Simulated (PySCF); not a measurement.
One of the candidates below gave these computed data.

All candidates are C4H11N.

| technique | computed result |
| --- | --- |
| XPS | C1s 290.5, C1s 290.6, C1s 291.1, C1s 291.3, N1s 404.7 eV [ΔSCF SCAN, pcX-2 on the ionised atom, pcseg-1 elsewhere, spin-free X2C] |
| Polarisability | 62.1 au [PBE0/def2-SVPD] |
| UV, first state | lowest singlet excitation: 5.89 eV (210 nm, f = 0.004) [TDDFT PBE0/def2-SVPD] |
| Triplet | lowest triplet excitation (Tamm–Dancoff): 5.67 eV [TDA PBE0/def2-SVPD] |
| Dipole | 0.84 D [PBE0/def2-SVPD] |
| UV, strongest line | among the 10 lowest singlet transitions: S5 at 7.42 eV (167 nm, f = 0.063) [TDDFT PBE0/def2-SVPD] |
| NMR, other nuclei | isotropic shieldings of nuclei other than C and H, by class: 219 (1 N) ppm [GIAO PBE0/pcSseg-1] |
| 13C NMR | chemical shifts (computed TMS as zero) by class: 57.5 (1 C), 38.5 (1 C), 27.6 (1 C), 13.6 (1 C) ppm [GIAO PBE0/pcSseg-1] |
| Rotational structure | rotational constants A, B, C: 18.966, 2.047, 1.945 GHz [PBE0-D3(BJ)/def2-SVP] |

Gas-phase values; electronic properties from PySCF, density fitting. Levels stand in brackets. Isolated species at its PBE0-D3(BJ)/def2-SVP geometry (one conformer only). NMR values are class means; diastereotopic atoms form classes of their own.

Question: Which candidate is it?
A. `CC(C)CN`
B. `CC[C@@H](C)N`
C. `CCCNC`
D. `CNC(C)C`

Answer: C. It is `CCCNC`. Numbering: `[CH3:1][CH2:2][CH2:3][NH:4][CH3:5]`. Its formula, C4H11N, gives 0 degrees of unsaturation, so no ring and no π bond. 4 carbons fall into 4 classes; from least to most shielded: sp3 carbon bound to nitrogen [C3] (57.5 ppm), N-methyl carbon [C5] (38.5 ppm), chain CH2 carbon [C2] (27.6 ppm), methyl carbon [C1] (13.6 ppm). The other shieldings belong to: 219 ppm, secondary amine nitrogen [N4]. The core levels belong to: C1s 290.5 eV, chain CH2 carbon [C2]; C1s 290.6 eV, methyl carbon [C1]; C1s 291.1 eV, sp3 carbon bound to nitrogen [C3]; C1s 291.3 eV, N-methyl carbon [C5]; N1s 404.7 eV, secondary amine nitrogen [N4]. By its constants the optimised geometry is an asymmetric top.

The others, at the same levels:
- `CNC(C)C` fails: it has 3 carbon classes against 4; its computed 13C shifts are 51.8 (1 C), 36.0 (1 C), 24.2 (2 C) ppm, core binding energies are C1s 290.3 (×2), C1s 291.2, C1s 291.3, N1s 404.5 eV and rotational constant A is 7.550 GHz (against 18.966 GHz).
- `CC(C)CN` fails: its computed core binding energies are C1s 290.4, C1s 290.4 (×2), C1s 291.1, N1s 404.9 eV, rotational constant A is 7.507 GHz (against 18.966 GHz) and smallest rotational constant is 2.646 GHz (against 1.945 GHz).
- `CC[C@@H](C)N` fails: its computed 13C shifts are 50.9 (1 C), 34.4 (1 C), 22.3 (1 C), 12.4 (1 C) ppm, core binding energies are C1s 290.4, C1s 290.4, C1s 290.5, C1s 291.2, N1s 404.7 eV and rotational constant A is 7.621 GHz (against 18.966 GHz).

Each candidate is one conformer, not necessarily the lowest. The conformers computed, where there is a choice (atom-mapped SMILES and torsion angles):
- `[CH3:1][CH2:2][CH2:3][NH:4][CH3:5]`: C1–C2–C3–N4 -177°, C2–C3–N4–C5 180°
- `[CH3:1][NH:2][CH:3]([CH3:4])[CH3:5]`: C1–N2–C3–C4 70°
- `[CH3:1][CH:2]([CH3:3])[CH2:4][NH2:5]`: C1–C2–C4–N5 176°, H–N5–C4–C2 173°, H–N5–C4–C2 -69°
- `[CH3:1][CH2:2][C@@H:3]([CH3:4])[NH2:5]`: C1–C2–C3–C4 62°, H–N5–C3–C2 178°, H–N5–C3–C2 61°

Cost: 12 timed runs behind this (inputs of 16 atoms) took 12 to 62 s of wall time each (median 43 s), on one thread (processor not recorded). For example: PBE0/pcSseg-1 NMR shielding (3 runs), 12 to 20 s each; PBE0-D3(BJ)/def2-SVP geometry optimisation (4 runs), 41 to 62 s each; TDDFT PBE0/def2-SVPD, 62 s. The times give a sense of scale, and aren't a controlled comparison.
